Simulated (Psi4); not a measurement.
A dimer, CH4 ··· Br2 (SMILES C and BrBr); the first 5 atoms form monomer A.

```
7

C      0.0000     0.0000     0.0000
H     -0.3701    -0.1305     1.0160
H      0.2449     1.0483    -0.1653
H     -0.7672    -0.3096    -0.7084
H      0.8923    -0.6081    -0.1423
Br     5.2241    -3.2180    -0.0568
Br     3.2269    -2.0464    -0.0969
```

### Question
What interaction energy does SAPT0/jun-cc-pVDZ, frozen core in Psi4 give, and which attractive term is the largest?

### Answer
Total 0.48 kJ/mol: electrostatics -0.36, exchange 7.42, induction -2.14, dispersion -4.45. The most attractive term is dispersion.
